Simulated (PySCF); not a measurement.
**[CH3]− (SMILES [CH3-]): MP2/6-31G**

Aim: the vertical singlet–triplet gap of [CH3]− at MP2/6-31G, from 2 runs. Input form: a Python script.

Program for the calculation: PySCF 2.14.0.

4 further runs of the same task are left out: 4 set aside as unsound or not needed.

## (1) Starting point

The species is [CH3]− (4 atoms), meant as a singlet with charge -1. SMILES: `[CH3-]`. The shape is that of a PBE0-D4/def2-TZVPD optimisation.

Bond lengths: C1–H2 1.111 Å, C1–H3 1.111 Å, C1–H4 1.111 Å. Angles: H2–C1–H3 104.7°, H2–C1–H4 104.7°, H3–C1–H4 104.7°.

## (2) A single-point energy at MP2/6-31G

Input file input.py:

```python
from pyscf import gto, scf, mp

mol = gto.M(
    atom='''
C       -0.146350      -0.155270       0.261210
H        0.134550       0.900100       0.465250
H       -0.783290      -0.107350      -0.647820
H        0.795090      -0.637480      -0.078660
''',
    basis='6-31g',
    charge=-1,
    verbose=3,
    max_memory=1860,
)

mf = scf.RHF(mol)
mf.conv_tol = 1e-10
mf.kernel()
if not mf.converged:
    mf = mf.newton().run(mf.mo_coeff, mf.mo_occ)

pt = mp.MP2(mf, frozen=1).run()
e_tot = pt.e_tot
print(f'total energy: {e_tot:.8f} hartree')
```

Command:

```sh
$ OMP_NUM_THREADS=1 python input.py
```

The program printed:

```text
converged SCF energy = -39.4490342923971
E(RMP2) = -39.5445406227316  E_corr = -0.0955063303345521
E(SCS-RMP2) = -39.5489853986848  E_corr = -0.0999511062876918
total energy: -39.54454062 hartree
```

It took 0.93 s on 1 thread of Arm Neoverse V1, shared host; peak memory 0.12 GiB.

## (3) The triplet, same level

Input file geometry.xyz:

```xyz
4
CH3
C     -0.146350    -0.155270     0.261210
H      0.134550     0.900100     0.465250
H     -0.783290    -0.107350    -0.647820
H      0.795090    -0.637480    -0.078660
```

Input file input.py:

```python
from pyscf import gto, scf, mp

system = gto.M(
    atom='geometry.xyz',
    spin=2,
    verbose=4,
    max_memory=1860,
    basis='6-31g',
    charge=-1,
)

mf = scf.UHF(system)
mf.conv_tol = 1e-10
mf.kernel()
if not mf.converged:
    mf = mf.newton().run(mf.mo_coeff, mf.mo_occ)

pt = mp.MP2(mf, frozen=1).run()
etot = pt.e_tot
print('E(%s) = %.9f' % ('MP2', etot))
```

Command:

```sh
$ OMP_NUM_THREADS=1 python input.py
```

The program printed:

```text
PySCF version 2.14.0

[INPUT] num. atoms = 4
[INPUT] num. electrons = 10
[INPUT] charge = -1
[INPUT] spin (= nelec alpha-beta = 2S) = 2
[INPUT] symmetry False subgroup None
[INPUT] Mole.unit = angstrom
[INPUT] Symbol           X                Y                Z      unit          X                Y                Z       unit  Magmom
[INPUT]  1 C     -0.146350000000  -0.155270000000   0.261210000000 AA   -0.276561418330  -0.293417775361   0.493615360998 Bohr   0.0
[INPUT]  2 H      0.134550000000   0.900100000000   0.465250000000 AA    0.254262650060   1.700942484721   0.879195079454 Bohr   0.0
[INPUT]  3 H     -0.783290000000  -0.107350000000  -0.647820000000 AA   -1.480203576111  -0.202862099472  -1.224202378016 Bohr   0.0
[INPUT]  4 H      0.795090000000  -0.637480000000  -0.078660000000 AA    1.502502344380  -1.204662609888  -0.148645856958 Bohr   0.0

nuclear repulsion = 9.47566523020272
number of shells = 11
number of NR pGTOs = 34
number of NR cGTOs = 15
basis = 6-31g
ecp = {}

******** <class 'pyscf.scf.uhf.UHF'> ********
method = UHF
initial guess = minao
damping factor = 0
level_shift factor = 0
DIIS = <class 'pyscf.scf.diis.CDIIS'>
diis_start_cycle = 1
diis_space = 8
diis_damp = 0
SCF conv_tol = 1e-10
SCF conv_tol_grad = None
SCF max_cycles = 50
direct_scf = True
direct_scf_tol = 1e-13
number electrons alpha = 6  beta = 4
Set gradient conv threshold to 1e-05
init E= -39.2626419636965
[... the frontier-level lines of each cycle are left out ...]


cycle= 1 E= -39.272335924045  delta_E= -0.00969  |g|= 0.0934  |ddm|= 9.28
cycle= 2 E= -39.2798417701704  delta_E= -0.00751  |g|= 0.0325  |ddm|= 0.67
cycle= 3 E= -39.2809010411799  delta_E= -0.00106  |g|= 0.0136  |ddm|= 0.0652
cycle= 4 E= -39.2810938779067  delta_E= -0.000193  |g|= 0.00461  |ddm|= 0.0674
cycle= 5 E= -39.2811380886991  delta_E= -4.42e-05  |g|= 0.00181  |ddm|= 0.0184
cycle= 6 E= -39.281147838653  delta_E= -9.75e-06  |g|= 0.000512  |ddm|= 0.0126
cycle= 7 E= -39.2811485365837  delta_E= -6.98e-07  |g|= 7.44e-05  |ddm|= 0.00307
cycle= 8 E= -39.2811485447663  delta_E= -8.18e-09  |g|= 1.24e-05  |ddm|= 0.000405
cycle= 9 E= -39.2811485449929  delta_E= -2.27e-10  |g|= 2.02e-06  |ddm|= 0.000122
cycle= 10 E= -39.2811485449985  delta_E= -5.61e-12  |g|= 5.65e-07  |ddm|= 2.29e-05
Extra cycle  E= -39.281148544999  delta_E= -4.55e-13  |g|= 2.74e-07  |ddm|= 5.26e-06
converged SCF energy = -39.281148544999  <S^2> = 2.0026633  2S+1 = 3.001775

******** <class 'pyscf.mp.ump2.UMP2'> ********
nocc = (np.int64(5), np.int64(3)), nmo = (14, 14)
frozen orbitals 1
E(UMP2) = -39.3666293769724  E_corr = -0.0854808319734515
E(SCS-UMP2) = -39.3682745665173  E_corr = -0.0871260215183712
E_corr(same-spin) = -0.0178280502112739
E_corr(oppo-spin) = -0.0676527817621777
E(MP2) = -39.366629377
```

Wall time 0.72 s (1 thread of Arm Neoverse V1, shared host); peak memory 0.12 GiB.

## (4) What came out

At MP2/6-31G, 1 core orbital frozen:

| quantity | value |
| --- | --- |
| singlet: total energy | -39.54454 Eh |
| singlet: HOMO energy (Hartree–Fock orbitals) | 0.44 eV |
| singlet: LUMO energy (Hartree–Fock orbitals) | 13.97 eV |
| singlet: HOMO–LUMO gap (to an unbound level, set by the basis) | 13.52 eV |
| singlet: correlation energy (1 core orbital frozen) | -95.5 mEh |
| triplet: total energy | -39.36663 Eh |
| triplet: HOMO energy (Hartree–Fock orbitals) (highest over α and β) | 6.30 eV |
| triplet: LUMO energy (Hartree–Fock orbitals) (lowest over α and β) | 10.36 eV |
| triplet: correlation energy (1 core orbital frozen) | -85.5 mEh |
| triplet: ⟨S²⟩ of the reference determinant | 2.003 |
| vertical energy of the triplet above the singlet | 4.841 eV |

At this shape the triplet lies 4.84 eV (112 kcal/mol) above the singlet. For an anion a state so high probably lies above electron detachment. The HOMO (singlet) lies at positive energy, 0.44 eV: the electron is unbound at this level or held by a compact basis; values depend on the basis. The HOMO (triplet) lies at positive energy, 6.30 eV: the electron is unbound at this level or held by a compact basis; values depend on the basis.
